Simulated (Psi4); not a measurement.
**C2H3Cl2F (1,1-dichloro-1-fluoroethane) at B3LYP/6-31G(d) (spherical functions)**

What is the energy change on altering one bond length of C2H3Cl2F (1,1-dichloro-1-fluoroethane) at B3LYP/6-31G* (spherical functions)? 

The calculation is run with Psi4 1.11.

3 further runs of the same task are left out: 3 that didn't finish.

## Step 1: The system as given

C2H3Cl2F has 8 atoms, charge 0, and is taken as a singlet. SMILES: `CC(F)(Cl)Cl`. Geometry: relaxed at PBE0-D4/def2-TZVP.

Bond lengths: C1–C2 1.502 Å, C2–F3 1.348 Å, C2–Cl4 1.776 Å, C2–Cl5 1.776 Å, C1–H6 1.091 Å, C1–H7 1.091 Å, C1–H8 1.088 Å. Some angles: C1–C2–F3 110.1°, C1–C2–Cl4 111.1°, C1–C2–Cl5 111.1°, F3–C2–Cl4 107.6°, F3–C2–Cl5 107.6°, Cl4–C2–Cl5 109.3°, C2–C1–H6 108.9°, C2–C1–H7 108.9°, C2–C1–H8 110.1°, H6–C1–H7 109.8°.

## Step 2: Energy and forces at B3LYP/6-31G(d) (spherical functions)

job.py

```python
import psi4

psi4.set_memory('1600 MB')
psi4.set_num_threads(1)
psi4.set_output_file('c2h3cl2f.out', False)

m = psi4.geometry("""
0 1
C
C 1 1.501941
F 2 1.348199 1 110.13502
Cl 2 1.776496 3 107.59323 1 -121.18366
Cl 2 1.776439 3 107.59345 1 121.18253
H 1 1.090507 2 108.85966 3 59.80096
H 1 1.090511 6 109.75259 2 119.05489
H 1 1.087994 6 109.60248 7 120.41117
units angstrom
symmetry c1
no_reorient
no_com
""")

psi4.set_options({
    'puream': True,
    'e_convergence': 1e-09,
    'd_convergence': 1e-08,
    'scf_type': 'pk',
    'dft_radial_points': 99,
    'dft_spherical_points': 590,
})

energy_value, wavefunction = psi4.gradient('b3lyp/6-31G*', return_wfn=True)
psi4.oeprop(wavefunction, 'DIPOLE', 'LOWDIN_CHARGES', 'MAYER_INDICES')
print('gradient / Eh bohr^-1')
print(energy_value.np.round(6))
print(f'energy = {wavefunction.energy():.10f} Eh')
```

Command:

```console
$ python job.py
```

c2h3cl2f.out:

```text
[...]
  Running in c1 symmetry.
[...]
  Nuclear repulsion =  300.005223806169909
[...]
  Multiplicity = 1
[...]
  Nalpha       = 29
  Nbeta        = 29
[...]
    Number of basis functions: 84
[...]
   @RKS iter   1: -1098.08589906915449   -4.89913e-02   6.67797e-03 DIIS/ADIIS
[...]
   @RKS iter  11: -1098.23674385664958   -1.81899e-12   4.93119e-09 DIIS
[...]
    Orbital Energies [Eh]
    ---------------------
    Doubly Occupied:
       1A   -101.538295     2A   -101.538276     3A    -24.723991
       4A    -10.388225     5A    -10.207935     6A     -9.472475
       7A     -9.472424     8A     -7.235706     9A     -7.235688
      10A     -7.225471    11A     -7.225461    12A     -7.225326
      13A     -7.225319    14A     -1.253185    15A     -0.914173
      16A     -0.839885    17A     -0.768624    18A     -0.633078
      19A     -0.536007    20A     -0.525760    21A     -0.512874
      22A     -0.439078    23A     -0.432635    24A     -0.397238
      25A     -0.388761    26A     -0.346856    27A     -0.329950
      28A     -0.324812    29A     -0.311210
[...]
  @RKS Final Energy: -1098.23674385664958
   => Energetics <=
    Nuclear Repulsion Energy =            300.0052238061699086
    One-Electron Energy =               -2111.7529359138779910
    Two-Electron Energy =                 777.2143651715456372
    DFT Exchange-Correlation Energy =     -63.7033969204868740
    Empirical Dispersion Energy =           0.0000000000000000
    VV10 Nonlocal Energy =                  0.0000000000000000
    Total Energy =                      -1098.2367438566495821
[...]
  -Total Gradient:
     Atom            X                  Y                   Z
    ------   -----------------  -----------------  -----------------
       1       -0.000008360489    -0.000289272904     0.004732940808
       2       -0.000011111728     0.002779841351     0.002039657429
       3       -0.000002264398     0.008273921116    -0.001966492975
       4       -0.012280811482    -0.005732792252    -0.004711730181
       5        0.012296338579    -0.005742560654    -0.004720944958
       6        0.001297162376     0.001158087824     0.001291362340
       7       -0.001294646037     0.001161646703     0.001286904691
       8        0.000003688244    -0.001595777061     0.002051463728
[...]
 Multipole Moments:
 ------------------------------------------------------------------------------------
     Multipole            Electronic (a.u.)      Nuclear  (a.u.)        Total (a.u.)
 ------------------------------------------------------------------------------------
 L = 1.  Multiply by 2.5417464519 to convert [e a0] to [Debye]
 Dipole X            :         -0.0000635           -0.0000037           -0.0000671
 Dipole Y            :          0.2721643           -0.3077168           -0.0355525
 Dipole Z            :          6.0541003           -6.8527583           -0.7986580
 Magnitude           :                                                    0.7994490
[...]
```

On the terminal:

```text
gradient / Eh bohr^-1
[[-8.0000e-06 -2.8900e-04  4.7330e-03]
 [-1.1000e-05  2.7800e-03  2.0400e-03]
 [-2.0000e-06  8.2740e-03 -1.9660e-03]
 [-1.2281e-02 -5.7330e-03 -4.7120e-03]
 [ 1.2296e-02 -5.7430e-03 -4.7210e-03]
 [ 1.2970e-03  1.1580e-03  1.2910e-03]
 [-1.2950e-03  1.1620e-03  1.2870e-03]
 [ 4.0000e-06 -1.5960e-03  2.0510e-03]]
energy = -1098.2367438566 Eh
```

Run time: 28 s. Hardware: 1 thread of Intel Xeon at 2.70GHz, shared host; peak memory 0.77 GiB.

## Step 3: The distorted shape: a single-point energy at B3LYP/6-31G(d) (spherical functions)

input.in

```
memory 1600 MB

molecule molecule1 {
  0 1
  C
  C 1 r2
  F 2 r3 1 a3
  Cl 2 r4 3 a4 1 d4
  Cl 2 r5 3 a5 1 d5
  H 1 r6 2 a6 3 d6
  H 1 r7 6 a7 2 d7
  H 1 r8 6 a8 7 d8

  r2 = 1.501941
  r3 = 1.348199
  a3 = 110.13502
  r4 = 1.776496
  a4 = 107.59323
  d4 = -121.18366
  r5 = 3.9082
  a5 = 107.59344
  d5 = 121.18253
  r6 = 1.090507
  a6 = 108.85966
  d6 = 59.80096
  r7 = 1.090511
  a7 = 109.75259
  d7 = 119.05489
  r8 = 1.087994
  a8 = 109.60248
  d8 = 120.41117
  units angstrom
  symmetry c1
  no_reorient
  no_com
}

set puream true
set e_convergence 1e-09
set d_convergence 1e-08
set scf_type pk
set dft_radial_points 99
set dft_spherical_points 590

E, wfn = energy('b3lyp/6-31G*', return_wfn=True)
```

Command:

```console
$ psi4 -n 1 input.in input.out
```

input.out:

```text
[...]
  Running in c1 symmetry.
[...]
  Nuclear repulsion =  236.998637454935221
[...]
  Multiplicity = 1
[...]
  Nalpha       = 29
  Nbeta        = 29
[...]
    Number of basis functions: 84
[...]
   @RKS iter   1: -1097.79037717230790   -2.22391e-01   7.62798e-03 ADIIS/DIIS
[...]
   @RKS iter  19: -1098.09641795653420   -2.27374e-13   9.64888e-10 DIIS
[...]
    Orbital Energies [Eh]
    ---------------------
    Doubly Occupied:
       1A   -101.601590     2A   -101.470201     3A    -24.796450
       4A    -10.430287     5A    -10.253588     6A     -9.534277
       7A     -9.397532     8A     -7.297367     9A     -7.288356
      10A     -7.286528    11A     -7.161064    12A     -7.151362
      13A     -7.151356    14A     -1.309621    15A     -0.932737
      16A     -0.817641    17A     -0.721272    18A     -0.681176
      19A     -0.573836    20A     -0.554870    21A     -0.550522
      22A     -0.479918    23A     -0.466133    24A     -0.438032
      25A     -0.392725    26A     -0.380108    27A     -0.260449
      28A     -0.254198    29A     -0.254134
[...]
  @RKS Final Energy: -1098.09641795653420
   => Energetics <=
    Nuclear Repulsion Energy =            236.9986374549352206
    One-Electron Energy =               -1985.1281470055923819
    Two-Electron Energy =                 713.5724535452588952
    DFT Exchange-Correlation Energy =     -63.5393619511359518
    Empirical Dispersion Energy =           0.0000000000000000
    VV10 Nonlocal Energy =                  0.0000000000000000
    Total Energy =                      -1098.0964179565341965
[...]
 Multipole Moments:
 ------------------------------------------------------------------------------------
     Multipole            Electronic (a.u.)      Nuclear  (a.u.)        Total (a.u.)
 ------------------------------------------------------------------------------------
 L = 1.  Multiply by 2.5417464519 to convert [e a0] to [Debye]
 Dipole X            :          0.6988603            1.6114627            2.3103230
 Dipole Y            :          0.0843834           -1.2042106           -1.1198273
 Dipole Z            :          5.8534499           -7.5628183           -1.7093684
 Magnitude           :                                                    3.0844036
[...]
```

Run time: 22 s. Hardware: 1 thread of Intel Xeon at 2.70GHz, shared host; peak memory 1.1 GiB.

## Step 4: Outcome

At B3LYP/6-31G* (spherical functions):

```
                                                          quantity           value
                                         first shape: total energy  -1098.23674 Eh
                                        first shape: dipole moment          2.03 D
                                          first shape: HOMO energy        -8.47 eV
                                          first shape: LUMO energy        -0.31 eV
                                        first shape: HOMO–LUMO gap         8.16 eV
                             first shape: largest force on an atom      0.739 eV/Å
                                     distorted shape: total energy  -1098.09642 Eh
                                    distorted shape: dipole moment          7.84 D
                                      distorted shape: HOMO energy        -6.92 eV
                                      distorted shape: LUMO energy        -5.85 eV
                                    distorted shape: HOMO–LUMO gap         1.06 eV
energy change with the C2–Cl5 bond stretched from 1.776 to 3.908 Å        3.818 eV
```

What this shows: One bond (distorted shape) is far stretched, which a spin-restricted single reference describes badly; a broken-symmetry solution may lie lower. With the C2–Cl5 bond stretched from 1.776 to 3.908 Å the energy rises by 3.82 eV (88 kcal/mol). The first shape isn't relaxed at this level, so the change isn't measured from a minimum. A restricted reference can't describe the breaking bond well at this length. The largest force (first shape) is 0.74 eV/Å: the shape isn't a stationary point for this species at this level.
